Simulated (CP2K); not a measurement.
**C3H3FO (SMILES F/C=C1/CO1) at GFN2-xTB**

Aim: the vertical ionisation energy of C3H3FO at GFN2-xTB, from 2 runs. 

The results are computed with CP2K 2026.2.

2 further runs of the same task are left out: 1 that didn't finish, 1 set aside as unsound or not needed.

### Step 1. The structure to begin with

C3H3FO has 8 atoms, charge 0, and is taken as a singlet. SMILES: `F/C=C1/CO1`. Geometry: relaxed at GFN2-xTB.

Bond lengths: F1–C2 1.348 Å, C2–C3 1.308 Å, C3–C4 1.438 Å, C3–O5 1.343 Å, C4–O5 1.429 Å, C2–H6 1.077 Å, C4–H7 1.083 Å, C4–H8 1.083 Å. Some angles: F1–C2–C3 122.7°, C2–C3–C4 153.2°, C2–C3–O5 145.1°, C4–C3–O5 61.7°, C3–C4–O5 55.9°, C3–O5–C4 62.4°, F1–C2–H6 113.2°, C3–C2–H6 124.1°, C3–C4–H7 119.8°, C3–C4–H8 119.8°.

### Step 2. Energy and forces at GFN2-xTB

Contents of molecule.xyz:

```xyz
8

F      0.375040     1.538240     1.929380
C     -0.204430     1.123240     0.785400
C      0.134160     0.011880     0.184890
C      0.026460    -0.962900    -0.866560
O      0.938840    -1.062910     0.228450
H     -0.963200     1.797670     0.425910
H      0.480370    -0.767520    -1.830410
H     -0.787250    -1.677710    -0.857050
```

Contents of mol.inp:

```
&GLOBAL
    PROJECT mol
    RUN_TYPE ENERGY_FORCE
    PRINT_LEVEL MEDIUM
&END GLOBAL

&FORCE_EVAL
    METHOD Quickstep
    &DFT
        ! Quickstep
        &QS
            METHOD XTB
            EPS_DEFAULT 1.0E-10
            &XTB
                GFN_TYPE TBLITE
                &TBLITE
                    METHOD GFN2
                &END TBLITE
                CHECK_ATOMIC_CHARGES F
            &END XTB
        &END QS
        &POISSON
            PERIODIC NONE
            POISSON_SOLVER ANALYTIC
        &END POISSON
        ! SCF settings
        &SCF
            SCF_GUESS ATOMIC
            EPS_SCF 1.0E-07
            MAX_SCF 150
            ADDED_MOS 8
            &DIAGONALIZATION
                ALGORITHM STANDARD
            &END DIAGONALIZATION
            &MIXING
                METHOD DIRECT_P_MIXING
                ALPHA 0.4
            &END MIXING
            &SMEAR ON
                METHOD FERMI_DIRAC
                ELECTRONIC_TEMPERATURE [K] 300
            &END SMEAR
        &END SCF
        ! extra output
        &PRINT
            &MOMENTS
                PERIODIC F
                REFERENCE COM
                MAX_MOMENT 1
            &END MOMENTS
            &MO ON
                ENERGIES T
                OCCUPATION_NUMBERS T
                NDIGITS 6
                &EACH
                    QS_SCF 0
                &END EACH
                ADD_LAST NUMERIC
            &END MO
            &HIRSHFELD OFF
            &END HIRSHFELD
        &END PRINT
    &END DFT
    ! atoms, cell and kinds
    &SUBSYS
        ! vacuum box
        &CELL
            ABC 9.9 11.5 11.8
            PERIODIC NONE
        &END CELL
        &TOPOLOGY
            COORD_FILE_NAME molecule.xyz
            COORD_FILE_FORMAT XYZ
            &CENTER_COORDINATES
            &END CENTER_COORDINATES
        &END TOPOLOGY
    &END SUBSYS
    &PRINT
        &FORCES ON
        &END FORCES
    &END PRINT
&END FORCE_EVAL
```

Command:

```sh
$ OMP_NUM_THREADS=1 cp2k.psmp -i mol.inp > mol.out 2>&1
```

Output:

```text
CP2K| version string:                                       CP2K version 2026.2
[...]
 GLOBAL| Method name                                                        CP2K
[...]
 GLOBAL| Run type                                                   ENERGY_FORCE
[...]
                             - Atoms:                                          8
[...]
                             - Spherical basis functions:                     23
[...]
 Number of electrons:                                                         28
[...]
  *** SCF run converged in    16 steps ***
[...]
  Fermi energy:                                                -0.25065388567279
[...]
 TB_DIPOLE| Moment [Debye]         -1.91669146      -0.19324631      -2.67977625
 TB_DIPOLE| Derivative [a.u.]       0.00000000       0.00000000       0.00000000
[...]
 ENERGY| Total FORCE_EVAL ( QS ) energy [hartree]            -16.672628855201673
 FORCES| Atomic forces [hartree/bohr]
 FORCES|   Atom     x               y               z               |f|
 FORCES|      1 -3.10845700E-05 -2.13217007E-05 -6.72066826E-05   7.70558473E-05
 FORCES|      2  4.01895404E-04  1.68614111E-05  4.42500632E-04   5.98005879E-04
 FORCES|      3 -2.70250746E-04 -1.02511009E-05 -2.49929950E-04   3.68246563E-04
 FORCES|      4  3.63174371E-04 -1.95897925E-04  2.21491911E-04   4.68327116E-04
 FORCES|      5 -2.38157720E-04  1.54999153E-04 -1.77769575E-04   3.35180338E-04
 FORCES|      6 -1.67912610E-04  2.77288779E-05 -1.37708537E-04   2.18922764E-04
 FORCES|      7 -2.46503539E-05 -2.02343907E-06 -6.80229768E-06   2.56516180E-05
 FORCES|      8 -3.30137743E-05  2.99047244E-05 -2.45755007E-05   5.08739331E-05
 FORCES| Sum     3.89567393E-17  6.07356504E-17 -2.47347173E-16
 FORCES| Total atomic force                                       2.57656886E-16
[...]
```

Run time: 0.46 s. Hardware: 1 thread of Arm Neoverse N1, shared host; peak memory 0.14 GiB.

### Step 3. The doublet cation at the same level

molecule.xyz is that of step 2.

Contents of run.inp:

```
&GLOBAL
 PROJECT run
 RUN_TYPE ENERGY_FORCE
 PRINT_LEVEL MEDIUM
&END GLOBAL

&FORCE_EVAL
 METHOD Quickstep
 &DFT
  CHARGE 1
  MULTIPLICITY 2
  UNRESTRICTED_KOHN_SHAM T
  &QS
   METHOD XTB
   EPS_DEFAULT 1.0E-10
   &XTB
    GFN_TYPE TBLITE
    &TBLITE
     METHOD GFN2
    &END TBLITE
    CHECK_ATOMIC_CHARGES F
   &END XTB
  &END QS
  &POISSON
   PERIODIC NONE
   POISSON_SOLVER ANALYTIC
  &END POISSON
  &SCF
   SCF_GUESS ATOMIC
   EPS_SCF 1.0E-07
   MAX_SCF 150
   ADDED_MOS 4
   &DIAGONALIZATION
    ALGORITHM STANDARD
   &END DIAGONALIZATION
   &MIXING
    METHOD DIRECT_P_MIXING
    ALPHA 0.4
   &END MIXING
   &SMEAR ON
    METHOD FERMI_DIRAC
    ELECTRONIC_TEMPERATURE [K] 300
   &END SMEAR
  &END SCF
  ! extra output
  &PRINT
   &MOMENTS
    PERIODIC F
    REFERENCE COM
    MAX_MOMENT 1
   &END MOMENTS
   &MO ON
    ENERGIES T
    OCCUPATION_NUMBERS T
    NDIGITS 6
    &EACH
     QS_SCF 0
    &END EACH
    ADD_LAST NUMERIC
   &END MO
   &HIRSHFELD OFF
   &END HIRSHFELD
  &END PRINT
 &END DFT
 &SUBSYS
  ! box in angstrom
  &CELL
   ABC [angstrom] 9.9 11.5 11.8
   PERIODIC NONE
  &END CELL
  &TOPOLOGY
   COORD_FILE_NAME molecule.xyz
   COORD_FILE_FORMAT XYZ
   &CENTER_COORDINATES
   &END CENTER_COORDINATES
  &END TOPOLOGY
 &END SUBSYS
 &PRINT
  &FORCES ON
  &END FORCES
 &END PRINT
&END FORCE_EVAL
```

Command:

```sh
$ OMP_NUM_THREADS=1 cp2k.psmp -i run.inp > run.out 2>&1
```

Output:

```text
CP2K| version string:                                       CP2K version 2026.2
[...]
 GLOBAL| Method name                                                        CP2K
[...]
 GLOBAL| Run type                                                   ENERGY_FORCE
[...]
                             - Atoms:                                          8
[...]
                             - Spherical basis functions:                     23
[...]
 Number of electrons:                                                         14
[...]
  *** SCF run converged in    22 steps ***
[...]
  Fermi energy:                                                -0.69339291825338
[...]
 TB_DIPOLE| Moment [Debye]         -2.54582033      -0.33187910      -3.62996295
 TB_DIPOLE| Derivative [a.u.]       0.00000000       0.00000000       0.00000000
[...]
 ENERGY| Total FORCE_EVAL ( QS ) energy [hartree]            -16.122129150136359
 FORCES| Atomic forces [hartree/bohr]
 FORCES|   Atom     x               y               z               |f|
 FORCES|      1 -1.44531044E-02 -1.28201158E-02 -3.08123940E-02   3.63682722E-02
 FORCES|      2  7.45901051E-03  5.29294946E-02  5.91364979E-02   7.97138233E-02
 FORCES|      3  4.04846992E-02 -7.41682163E-02 -1.64974549E-02   8.60935607E-02
 FORCES|      4 -1.88488273E-03 -6.72407919E-03 -8.81565409E-03   1.12464119E-02
 FORCES|      5 -2.42610086E-02  3.85220460E-02  4.36119808E-03   4.57336267E-02
 FORCES|      6 -5.94383430E-03  5.90387639E-03 -2.16201241E-03   8.65212230E-03
 FORCES|      7  1.27577443E-03 -4.22137220E-04 -4.11060901E-03   4.32468573E-03
 FORCES|      8 -2.67665421E-03 -3.22086842E-03 -1.09957153E-03   4.32984165E-03
 FORCES| Sum     1.34007389E-16 -2.09467860E-16  1.97324795E-17
 FORCES| Total atomic force                                       2.49447660E-16
[...]
```

Wall time 0.5 s (1 thread of Arm Neoverse N1, shared host); peak memory 0.14 GiB.

### Step 4. Results

At GFN2-xTB:

```
                                                 quantity         value
                             singlet C3H3FO: total energy  -16.67263 Eh
singlet C3H3FO: dipole moment (from atomic charges alone)        3.30 D
                              singlet C3H3FO: HOMO energy     -11.24 eV
                              singlet C3H3FO: LUMO energy      -5.92 eV
                            singlet C3H3FO: HOMO–LUMO gap       5.32 eV
                 singlet C3H3FO: largest force on an atom    0.031 eV/Å
                             doublet cation: total energy  -16.12213 Eh
       doublet cation: HOMO energy (highest over α and β)     -19.06 eV
        doublet cation: LUMO energy (lowest over α and β)     -18.68 eV
                 doublet cation: largest force on an atom    4.427 eV/Å
       vertical ionisation energy (to the doublet cation)     14.980 eV
```

The vertical ionisation energy comes to 14.98 eV (1445 kJ/mol). No empirical shift is applied, and without it xTB methods put this difference several eV too high. The dipole (singlet C3H3FO) comes from point charges on the atoms alone, without atomic dipoles, so it is partial.
